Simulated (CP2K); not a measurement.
**B3LYP/def2-TZVPP run of SiH3F (SMILES F[SiH3])**

Aim: the energy change on altering one bond length of SiH3F at B3LYP/def2-TZVPP, from 2 runs. 

The calculation is run with CP2K 2026.2.

## (1) The structure to begin with

SiH3F: 5 atoms, total charge 0, spin state singlet. SMILES: `F[SiH3]`. Geometry: relaxed at PBE0-D4/def2-TZVP.

Bond lengths: F1–Si2 1.600 Å, Si2–H3 1.482 Å, Si2–H4 1.482 Å, Si2–H5 1.482 Å. Angles: F1–Si2–H3 108.3°, F1–Si2–H4 108.3°, F1–Si2–H5 108.3°, H3–Si2–H4 110.6°, H3–Si2–H5 110.6°, H4–Si2–H5 110.6°.

## (2) The energy at B3LYP/def2-TZVPP

The input, qs.inp:

```
&FORCE_EVAL
 METHOD QS
 &DFT
  BASIS_SET_FILE_NAME ./def2_tzvpp.basis
  POTENTIAL_FILE_NAME POTENTIAL
  CHARGE 0
  MULTIPLICITY 1
  &QS
   METHOD GAPW
   EPS_DEFAULT 1.0E-10
  &END QS
  &MGRID
   CUTOFF 280
   REL_CUTOFF 50
   NGRIDS 4
  &END MGRID
  &POISSON
   PERIODIC NONE
   POISSON_SOLVER MULTIPOLE
  &END POISSON
  &SCF
   SCF_GUESS ATOMIC
   EPS_SCF 1.0E-07
   MAX_SCF 150
   ADDED_MOS 5
   &DIAGONALIZATION
    ALGORITHM STANDARD
   &END DIAGONALIZATION
   &MIXING
    METHOD DIRECT_P_MIXING
    ALPHA 0.4
   &END MIXING
  &END SCF
  &XC
   &XC_FUNCTIONAL
    &HYB_GGA_XC_B3LYP
    &END HYB_GGA_XC_B3LYP
   &END XC_FUNCTIONAL
   &HF
    FRACTION 0.2
    &SCREENING
     EPS_SCHWARZ 1.0E-10
     SCREEN_ON_INITIAL_P F
    &END SCREENING
    &INTERACTION_POTENTIAL
     POTENTIAL_TYPE COULOMB
    &END INTERACTION_POTENTIAL
    &MEMORY
     MAX_MEMORY 1050
    &END MEMORY
   &END HF
  &END XC
  &PRINT
   &MOMENTS
    PERIODIC F
    REFERENCE COM
    MAX_MOMENT 1
   &END MOMENTS
   &MO ON
    ENERGIES T
    OCCUPATION_NUMBERS T
    NDIGITS 6
    &EACH
     QS_SCF 0
    &END EACH
    ADD_LAST NUMERIC
   &END MO
   &LOWDIN ON
   &END LOWDIN
   &HIRSHFELD OFF
   &END HIRSHFELD
  &END PRINT
 &END DFT
 &SUBSYS
  &CELL
   ABC [angstrom] 9.2 9.4 9.3
   PERIODIC NONE
  &END CELL
  &COORD
   F     -1.274600     0.162800     0.858000
   Si     0.043300    -0.019300    -0.030700
   H     -0.367800    -0.192600    -1.443700
   H      0.768600    -1.217900     0.451600
   H      0.880500     1.193400     0.123400
  &END COORD
  &TOPOLOGY
   &CENTER_COORDINATES
   &END CENTER_COORDINATES
  &END TOPOLOGY
  &KIND F
   BASIS_SET def2-TZVPP
   POTENTIAL ALL
   LEBEDEV_GRID 194
   RADIAL_GRID 100
  &END KIND
  &KIND Si
   BASIS_SET def2-TZVPP
   POTENTIAL ALL
   LEBEDEV_GRID 194
   RADIAL_GRID 100
  &END KIND
  &KIND H
   BASIS_SET def2-TZVPP
   POTENTIAL ALL
   LEBEDEV_GRID 194
   RADIAL_GRID 100
  &END KIND
 &END SUBSYS
&END FORCE_EVAL

&GLOBAL
 PROJECT qs
 RUN_TYPE ENERGY
 PRINT_LEVEL MEDIUM
&END GLOBAL
```

Started as:

```bash
$ OMP_NUM_THREADS=1 cp2k.psmp -i qs.inp > qs.out 2>&1
```

What it wrote (excerpt; [...] marks lines left out):

```text
CP2K| version string:                                       CP2K version 2026.2
[...]
 GLOBAL| Method name                                                        CP2K
[...]
 GLOBAL| Run type                                                         ENERGY
[...]
 DFT| Spin restricted Kohn-Sham (RKS) calculation                            RKS
 DFT| Multiplicity                                                             1
[...]
 DFT| Charge                                                                   0
[...]
 FUNCTIONAL| HYB_GGA_XC_B3LYP:
[...]
 QS| Method:                                                                GAPW
[...]
 QS| Density cutoff [a.u.]:                                                140.0
[...]
 QS| Relative density cutoff [a.u.]:                                        25.0
[...]
                             - Atoms:                                          5
[...]
                             - Spherical basis functions:                    115
[...]
 Number of electrons:                                                         26
[...]
     1 P_Mix/Diag. 0.40E+00    6.3     0.41999271      -391.2956133345 -3.91E+02
[...]
    14 DIIS/Diag.  0.20E-07    1.3     3.6267E-09      -391.2706490968  2.84E-13
  *** SCF run converged in    14 steps ***
[...]
  Overlap energy of the core charge distribution:               0.00000013501092
  Self energy of the core charge distribution:               -234.45521880613390
  Core Hamiltonian energy:                                   -164.91371745574020
  Hartree energy:                                              57.98054807867594
  Exchange-correlation energy:                                 -8.55295055750954
  Hartree-Fock Exchange energy:                                -6.30436585012123
[...]
                     Mulliken Population Analysis
 #  Atom  Element  Kind  Atomic population                           Net charge
       1     F        1          9.328821                             -0.328821
       2     Si       2         13.457562                              0.542438
       3     H        3          1.070450                             -0.070450
       4     H        3          1.071633                             -0.071633
       5     H        3          1.071533                             -0.071533
 # Total charge                             26.000000                 -0.000000
[...]
  Dipole moment [Debye]
    X=  0.1049859E+01 Y= -0.1446079E+00 Z= -0.7096040E+00  Total=      1.2754033
 ENERGY| Total FORCE_EVAL ( QS ) energy [hartree]           -391.270649096750276
[...]
```

It took 25 s on 1 thread of Arm Neoverse V2, shared host; peak memory 0.6 GiB.

## (3) The distorted shape

The input, molecule.xyz:

```xyz
5

F     -0.781271     0.370764     2.553632
Si     0.536629     0.188664     1.664932
H     -0.367800    -0.192600    -1.443700
H      1.261929    -1.009936     2.147232
H      1.373829     1.401364     1.819032
```

The input, run.inp:

```
&FORCE_EVAL
  METHOD QUICKSTEP
  &DFT
    BASIS_SET_FILE_NAME ./def2_tzvpp.basis
    POTENTIAL_FILE_NAME POTENTIAL
    CHARGE 0
    MULTIPLICITY 1
    ! Quickstep
    &QS
      METHOD GAPW
      EPS_DEFAULT 1.0E-10
    &END QS
    &MGRID
      CUTOFF 280
      REL_CUTOFF 50
      NGRIDS 4
    &END MGRID
    ! isolated system
    &POISSON
      PERIODIC NONE
      POISSON_SOLVER MULTIPOLE
    &END POISSON
    ! self-consistent field
    &SCF
      SCF_GUESS ATOMIC
      EPS_SCF 1.0E-07
      MAX_SCF 100
      ADDED_MOS 10
      &DIAGONALIZATION
        ALGORITHM STANDARD
      &END DIAGONALIZATION
      &MIXING
        METHOD DIRECT_P_MIXING
        ALPHA 0.4
      &END MIXING
    &END SCF
    &XC
      &XC_FUNCTIONAL
        &HYB_GGA_XC_B3LYP
        &END HYB_GGA_XC_B3LYP
      &END XC_FUNCTIONAL
      ! exact exchange
      &HF
        FRACTION 0.2
        &SCREENING
          EPS_SCHWARZ 1.0E-10
          SCREEN_ON_INITIAL_P F
        &END SCREENING
        &INTERACTION_POTENTIAL
          POTENTIAL_TYPE COULOMB
        &END INTERACTION_POTENTIAL
        &MEMORY
          MAX_MEMORY 1050
        &END MEMORY
      &END HF
    &END XC
    &PRINT
      &MOMENTS
        PERIODIC F
        REFERENCE COM
        MAX_MOMENT 1
      &END MOMENTS
      &MO ON
        ENERGIES T
        OCCUPATION_NUMBERS T
        NDIGITS 6
        &EACH
          QS_SCF 0
        &END EACH
        ADD_LAST NUMERIC
      &END MO
      &LOWDIN ON
      &END LOWDIN
      &HIRSHFELD OFF
      &END HIRSHFELD
    &END PRINT
  &END DFT
  ! structure
  &SUBSYS
    ! vacuum box
    &CELL
      ABC [angstrom] 9.2 9.4 11
      PERIODIC NONE
    &END CELL
    &TOPOLOGY
      COORD_FILE_NAME molecule.xyz
      COORD_FILE_FORMAT XYZ
      &CENTER_COORDINATES
      &END CENTER_COORDINATES
    &END TOPOLOGY
    &KIND F
      BASIS_SET def2-TZVPP
      POTENTIAL ALL
      LEBEDEV_GRID 194
      RADIAL_GRID 100
    &END KIND
    &KIND Si
      BASIS_SET def2-TZVPP
      POTENTIAL ALL
      LEBEDEV_GRID 194
      RADIAL_GRID 100
    &END KIND
    &KIND H
      BASIS_SET def2-TZVPP
      POTENTIAL ALL
      LEBEDEV_GRID 194
      RADIAL_GRID 100
    &END KIND
  &END SUBSYS
&END FORCE_EVAL
&GLOBAL
  PROJECT run
  RUN_TYPE ENERGY
  PRINT_LEVEL MEDIUM
&END GLOBAL
```

Started as:

```bash
$ OMP_NUM_THREADS=1 cp2k.psmp -i run.inp -o run.out
```

What it wrote (excerpt; [...] marks lines left out):

```text
CP2K| version string:                                       CP2K version 2026.2
[...]
 GLOBAL| Method name                                                        CP2K
[...]
 GLOBAL| Run type                                                         ENERGY
[...]
 DFT| Spin restricted Kohn-Sham (RKS) calculation                            RKS
 DFT| Multiplicity                                                             1
[...]
 DFT| Charge                                                                   0
[...]
 FUNCTIONAL| HYB_GGA_XC_B3LYP:
[...]
 QS| Method:                                                                GAPW
[...]
 QS| Density cutoff [a.u.]:                                                140.0
[...]
 QS| Relative density cutoff [a.u.]:                                        25.0
[...]
                             - Atoms:                                          5
[...]
                             - Spherical basis functions:                    115
[...]
 Number of electrons:                                                         26
[...]
     1 P_Mix/Diag. 0.40E+00    6.1     0.42739780      -391.1183282268 -3.91E+02
[...]
    34 DIIS/Diag.  0.38E-07    1.5     0.00000002      -391.1052549251 -3.41E-12
  *** SCF run converged in    34 steps ***
[...]
  Overlap energy of the core charge distribution:               0.00000010054114
  Self energy of the core charge distribution:               -234.45521880613390
  Core Hamiltonian energy:                                   -165.19722400030705
  Hartree energy:                                              58.28328649759406
  Exchange-correlation energy:                                 -8.41330543822429
  Hartree-Fock Exchange energy:                                -6.25613125376830
[...]
                     Mulliken Population Analysis
 #  Atom  Element  Kind  Atomic population                           Net charge
       1     F        1          9.281652                             -0.281652
       2     Si       2         13.504512                              0.495488
       3     H        3          1.167245                             -0.167245
       4     H        3          1.023536                             -0.023536
       5     H        3          1.023055                             -0.023055
 # Total charge                             26.000000                  0.000000
[...]
 ENERGY| Total FORCE_EVAL ( QS ) energy [hartree]           -391.105254925117322
[...]
```

Run time: 56 s. Hardware: 1 thread of Arm Neoverse V2, shared host; peak memory 0.67 GiB.

## (4) Outcome

At B3LYP/def2-TZVPP:

| quantity | value |
| --- | --- |
| first shape: total energy | -391.27065 Eh |
| first shape: dipole moment | 1.28 D |
| first shape: HOMO energy | -9.57 eV |
| first shape: LUMO energy | -0.38 eV |
| first shape: HOMO–LUMO gap | 9.19 eV |
| distorted shape: total energy | -391.10525 Eh |
| distorted shape: dipole moment | 2.56 D |
| distorted shape: HOMO energy | -6.60 eV |
| distorted shape: LUMO energy | -4.11 eV |
| distorted shape: HOMO–LUMO gap | 2.49 eV |
| energy change with the Si2–H3 bond stretched from 1.482 to 3.260 Å | 4.501 eV |

What this shows: One bond (distorted shape) is far stretched, which a spin-restricted single reference describes badly; a broken-symmetry solution may lie lower. With the Si2–H3 bond stretched from 1.482 to 3.260 Å the energy rises by 4.50 eV (104 kcal/mol). The first shape isn't relaxed at this level, so the change isn't measured from a minimum. A restricted reference can't describe the breaking bond well at this length.
